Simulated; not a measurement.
Reaction: C3H5 (SMILES C1C[CH]1, doublet) → C3H5 (SMILES [CH]=CC, doublet)
Each species at its own B3LYP-D3(BJ)/def2-TZVP minimum.

Total energies in hartree. UHF or UKS for unpaired electrons; spin-orbit terms are left out. Correlated methods leave the cores frozen. No relativity. The UHF reference of C3H5 ([CH]=CC, doublet) is spin-contaminated (<S^2> up to 0.18 over the pure value in the sets run).

| species | HF/cc-pVTZ | CCSD(T)/cc-pVTZ | HF/cc-pVQZ | CCSD(T)/cc-pVQZ | CCSD(T)/cc-pVDZ | CCSDT(Q)/cc-pVDZ |
|---|---|---|---|---|---|---|
| 1: C3H5 (SMILES [CH]1CC1, doublet) | -116.45667 | -116.98652 | -116.46408 | -117.02016 | -116.86558 | -116.86718 |
| 2: C3H5 (SMILES [CH]=CC, doublet) | -116.47158 | -116.99498 | -116.47909 | -117.02843 | -116.87515 | -116.87746 |

### Question
Work out the isomerisation energy (enthalpy at 298 K, B3LYP-D3(BJ) rigid-rotor harmonic-oscillator terms) in kcal/mol: take Hartree-Fock from cc-pVQZ, extrapolate the CCSD(T) correlation energy as X^-3 (X = 3, 4), and add CCSDT(Q) - CCSD(T) in cc-pVDZ. The further terms named in the bracket sum to -0.00042 hartree. 1 hartree = 627.51 kcal/mol.

### Answer

Species 1: correlation (64·(-0.55608) - 27·(-0.52985))/37 = -0.57522; step -0.00160; E1 = -116.46408 + (-0.57522) + (-0.00160) = -117.04090
Species 2: correlation (64·(-0.54934) - 27·(-0.52340))/37 = -0.56827; step -0.00231; E2 = -116.47909 + (-0.56827) + (-0.00231) = -117.04967
-1·E1 +1·E2 -0.00042 = -0.00919 hartree = -5.8 kcal/mol.
